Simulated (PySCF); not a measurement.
Choosing a molecule for a target property.

All species are isolated and taken at one optimised geometry, non-relativistic unless stated. Electronic properties by PySCF.

Dipoles, sizes and rotational constants follow the conformer. The torsions of the flexible species, by atom-mapped SMILES:
- `[CH2:1]=[C:2]=[CH:3][CH2:4]/[CH:5]=[N:6]\[CH3:7]`: C2–C3–C4–C5 118°, C3–C4–C5–N6 179°
- `[N:1]#[C:2][CH2:3]/[CH:4]=[CH:5]\[CH:6]=[CH:7]/[C:8]([F:9])([F:10])[F:11]`: C2–C3–C4–C5 -111°, C4–C5–C6–C7 -173°, C6–C7–C8–F9 178°
- `[CH3:1]/[CH:2]=[C:3]1/[CH2:4][CH2:5][C@@H:6]1[CH:7]([F:8])[F:9]`: C5–C6–C7–F8 179°
- `[CH2:1]=[N:2][SiH2:3][Si@H:4]([O:5][CH3:6])[N:7]([CH3:8])[CH3:9]`: C1–N2–Si3–Si4 -119°, N2–Si3–Si4–O5 160°, Si3–Si4–O5–C6 57°, Si3–Si4–N7–C8 145°
- `[CH:1]#[C:2][CH2:3][C:4](=[O:5])[C:6]#[CH:7]`: C2–C3–C4–O5 -130°
- `[CH2:1]=[N:2][c:3]1[cH:4][cH:5][cH:6][c:7]([C:8]#[C:9][CH3:10])[cH:11]1`: C1–N2–C3–C4 137°

The conformers of `F[C@@H]1C[C@]2(F)CC[C@H]1C2` and `F[C@@H]1CCC2(CC2)[C@H]1F` aren't listed.

Question: Wanted: dipole moment below 2 D (PBE0/pcSseg-1) and smallest rotational constant below 0.7 GHz (GFN2-xTB), at GFN2-xTB geometries. Which candidate meets both?
A. `N#CC/C=C\C=C/C(F)(F)F`
B. `C=C=CC/C=N\C`
C. `C(#C)C(=O)CC#C`
D. `C/C=C1/CC[C@@H]1C(F)F`
E. `C=N[SiH2][Si@H](OC)N(C)C`

Answer: E. Computed values:
```
                 species  dipole moment  smallest rotational constant
C=N[SiH2][Si@H](OC)N(C)C         1.03 D                     0.574 GHz
            C=C=CC/C=N\C         1.90 D                     0.988 GHz
   C/C=C1/CC[C@@H]1C(F)F         2.23 D                     0.894 GHz
          C(#C)C(=O)CC#C         2.85 D                     1.561 GHz
   N#CC/C=C\C=C/C(F)(F)F         3.17 D                     0.395 GHz
```

Question: Wanted: HOMO energy between -6.9 eV and -6.6 eV (PBE0/pcSseg-1) and HOMO–LUMO gap below 7 eV (PBE0/pcSseg-1), at GFN2-xTB geometries. Which candidate meets both?
A. `F[C@@H]1C[C@]2(F)CC[C@H]1C2` (C7H10F2)
B. `C=C=CC/C=N\C` (C6H9N)
C. `FCF` (CH2F2)
D. `C=Nc1cccc(C#CC)c1` (C10H9N)
E. `N#CC/C=C\C=C/C(F)(F)F` (C7H6F3N)
F. `F[C@@H]1CCC2(CC2)[C@H]1F` (C7H10F2)
G. `C/C=C1/CC[C@@H]1C(F)F` (C7H10F2)

Answer: B. Computed values:
```csv
species,HOMO energy,HOMO–LUMO gap
FCF (CH2F2),-9.76 eV,11.51 eV
F[C@@H]1C[C@]2(F)CC[C@H]1C2 (C7H10F2),-8.51 eV,9.62 eV
F[C@@H]1CCC2(CC2)[C@H]1F (C7H10F2),-8.19 eV,9.47 eV
N#CC/C=C\C=C/C(F)(F)F (C7H6F3N),-7.81 eV,5.65 eV
C/C=C1/CC[C@@H]1C(F)F (C7H10F2),-7.06 eV,7.21 eV
C=C=CC/C=N\C (C6H9N),-6.73 eV,6.70 eV
C=Nc1cccc(C#CC)c1 (C10H9N),-6.43 eV,5.25 eV
```

Time and hardware: 9 timed runs behind this (PBE0/pcSseg-1 NMR shielding; inputs of 5 to 23 atoms) needed 2.4 s to 1.8 min of wall time each (median 52 s), on one thread of various Arm Neoverse and Intel Xeon processors (where recorded). Some hosts were shared with other jobs.
